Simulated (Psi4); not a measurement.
**SiH2F2 (SiF2H2): TPSS/def2-TZVP**

What is the vertical singlet–triplet gap of SiH2F2 (SiF2H2) at TPSS/def2-TZVP? 

The calculation is run with Psi4 1.11.

2 further runs of the same task are left out: 2 set aside as unsound or not needed.

## Step 1: The system as given

SiH2F2 has 5 atoms, charge 0, and is taken as a singlet. SMILES: `[H][Si]([H])(F)F`. The shape is that of a GFN2-xTB optimisation.

Bond lengths: Si1–F2 1.594 Å, Si1–F3 1.594 Å, Si1–H4 1.442 Å, Si1–H5 1.443 Å. Angles: F2–Si1–F3 103.0°, F2–Si1–H4 107.9°, F2–Si1–H5 107.9°, F3–Si1–H4 107.9°, F3–Si1–H5 108.0°, H4–Si1–H5 120.8°.

## Step 2: Energy and forces at TPSS/def2-TZVP

Input file job.in:

```
memory 1.6 GB

molecule molecule1 {
  0 1
  Si
  F 1 1.594086
  F 1 1.593871 2 102.98884
  H 1 1.442356 3 107.94831 2 113.95169
  H 1 1.442934 4 120.75254 2 124.58347
  symmetry c1
}

set {
  basis                def2-TZVP
  puream               true
  e_convergence        1e-09
  d_convergence        1e-08
  scf_type             pk
  dft_radial_points    99
  dft_spherical_points 590
}

gradient('tpss')
```

Started as:

```console
$ psi4 job.in job.out -n 1
```

job.out:

```text
[...]
  Running in c1 symmetry.
[...]
  Nuclear repulsion =  119.076701873611711
[...]
  Multiplicity = 1
[...]
  Nalpha       = 17
  Nbeta        = 17
[...]
    Number of basis functions: 111
[...]
   @RKS iter   1:  -490.53439933986738   -3.29681e-01   5.53086e-03 DIIS/ADIIS
[...]
   @RKS iter  10:  -490.64043664986713   -1.05160e-11   5.51265e-09 DIIS
[...]
    Orbital Energies [Eh]
    ---------------------
    Doubly Occupied:
       1A    -65.734614     2A    -24.410332     3A    -24.410165
       4A     -5.166487     5A     -3.543276     6A     -3.541120
       7A     -3.537598     8A     -1.130642     9A     -1.111214
      10A     -0.530467    11A     -0.442028    12A     -0.430617
      13A     -0.426608    14A     -0.379738    15A     -0.376751
      16A     -0.366556    17A     -0.323636
[...]
  @RKS Final Energy:  -490.64043664986713
   => Energetics <=
    Nuclear Repulsion Energy =            119.0767018736117109
    One-Electron Energy =                -918.5441223582286057
    Two-Electron Energy =                 351.5934799118507499
    DFT Exchange-Correlation Energy =     -42.7664960771009319
    Empirical Dispersion Energy =           0.0000000000000000
    VV10 Nonlocal Energy =                  0.0000000000000000
    Total Energy =                       -490.6404366498671266
[...]
 Multipole Moments:
 ------------------------------------------------------------------------------------
     Multipole            Electronic (a.u.)      Nuclear  (a.u.)        Total (a.u.)
 ------------------------------------------------------------------------------------
 L = 1.  Multiply by 2.5417464519 to convert [e a0] to [Debye]
 Dipole X            :         -0.0001303            0.0001373            0.0000069
 Dipole Y            :          1.9599862           -2.5168927           -0.5569065
 Dipole Z            :          1.5552826           -1.9999457           -0.4446630
 Magnitude           :                                                    0.7126500
[...]
  -Total Gradient:
     Atom            X                  Y                   Z
    ------   -----------------  -----------------  -----------------
       1       -0.000171964322    -0.017942757971    -0.014537098842
       2       -0.000011619015     0.006752314763    -0.006700131253
       3       -0.000019588303    -0.005073544079     0.008163889525
       4        0.007777879134     0.008251852931     0.006627593632
       5       -0.007574126807     0.008140688954     0.006547789545
[...]
```

Run time: 27 s. Hardware: 1 thread of Intel Xeon 6975P-C (Granite Rapids), shared host; peak memory 0.64 GiB.

## Step 3: The triplet, same level

Input file calc.in:

```
memory 1.6 GB

molecule mol {
  0 3
  Si    -0.091360     0.000560    -0.064290
  F      0.009240    -0.018840     1.526500
  F      1.436020     0.010630    -0.519740
  H     -0.680140     1.257800    -0.455540
  H     -0.673740    -1.250150    -0.486920
  symmetry c1
}

set basis def2-TZVP
set reference uks
set puream true
set e_convergence 1e-09
set d_convergence 1e-08
set scf_type pk
set dft_radial_points 99
set dft_spherical_points 590
set maxiter 200

e, wfn = gradient('tpss', return_wfn=True)
oeprop(wfn, 'DIPOLE', 'QUADRUPOLE', 'WIBERG_LOWDIN_INDICES', title='TPSS')
print_variables()
```

Started as:

```console
$ psi4 -n 1 calc.in calc.out
```

calc.out (excerpt; [...] marks lines left out):

```text
[...]
  Running in c1 symmetry.
[...]
  Nuclear repulsion =  119.076698466433129
[...]
  Multiplicity = 3
[...]
  Nalpha       = 18
  Nbeta        = 16
[...]
    Number of basis functions: 111
[...]
   @UKS iter   1:  -490.26105247676998   -5.63346e-02   5.11317e-03 ADIIS/DIIS
[...]
   @UKS iter  16:  -490.35743793092774   -1.19371e-12   4.96271e-09 DIIS
[...]
   @S^2 Observed:                2.004222788E+00
[...]
  @UKS Final Energy:  -490.35743793092774
   => Energetics <=
    Nuclear Repulsion Energy =            119.0766984664331289
    One-Electron Energy =                -917.4678400084294481
    Two-Electron Energy =                 350.6773941090861513
    DFT Exchange-Correlation Energy =     -42.6436904980174916
    Empirical Dispersion Energy =           0.0000000000000000
    VV10 Nonlocal Energy =                  0.0000000000000000
    Total Energy =                       -490.3574379309277447
[...]
  -Total Gradient:
     Atom            X                  Y                   Z
    ------   -----------------  -----------------  -----------------
       1        0.008183652844     0.000100880675     0.006261117817
       2       -0.018350293970     0.000271365608    -0.024819971789
       3       -0.029916309076     0.000033684181    -0.008760757494
       4        0.020222110826    -0.022903714078     0.013464316995
       5        0.020001240888     0.022496414482     0.013952980955
[...]
 Multipole Moments:
 ------------------------------------------------------------------------------------
     Multipole            Electronic (a.u.)      Nuclear  (a.u.)        Total (a.u.)
 ------------------------------------------------------------------------------------
 L = 1.  Multiply by 2.5417464519 to convert [e a0] to [Debye]
 Dipole X            :          2.3815242           -2.6380780           -0.2565538
 Dipole Y            :         -0.0140308            0.0149484            0.0009176
 Dipole Z            :          1.6630047           -1.8370770           -0.1740723
 Magnitude           :                                                    0.3100353
 L = 2.  Multiply by 1.3450342976 to convert [e a0^2] to [Debye ang]
 Quadrupole XX       :        -78.4364620           58.8700418          -19.5664202
 Quadrupole XY       :         -0.5354038            0.4977772           -0.0376266
[...]
```

Run time: 52 s. Hardware: 1 thread of Intel Xeon 6975P-C (Granite Rapids), shared host; peak memory 0.64 GiB.

## Step 4: What came out

Level: TPSS/def2-TZVP.

| quantity | value |
| --- | --- |
| singlet: total energy | -490.64044 Eh |
| singlet: dipole moment | 1.81 D |
| singlet: HOMO energy | -8.81 eV |
| singlet: LUMO energy | -0.57 eV |
| singlet: HOMO–LUMO gap | 8.23 eV |
| singlet: largest force on an atom | 1.188 eV/Å |
| triplet: total energy | -490.35744 Eh |
| triplet: dipole moment | 0.79 D |
| triplet: HOMO energy (highest over α and β) | -1.78 eV |
| triplet: ⟨S²⟩ | 2.004 |
| triplet: largest force on an atom | 1.717 eV/Å |
| vertical energy of the triplet above the singlet | 7.701 eV |

What this shows: At this shape the triplet lies 7.70 eV (743 kJ/mol) above the singlet. The largest force (singlet) is 1.19 eV/Å: the shape isn't a stationary point for this species at this level.
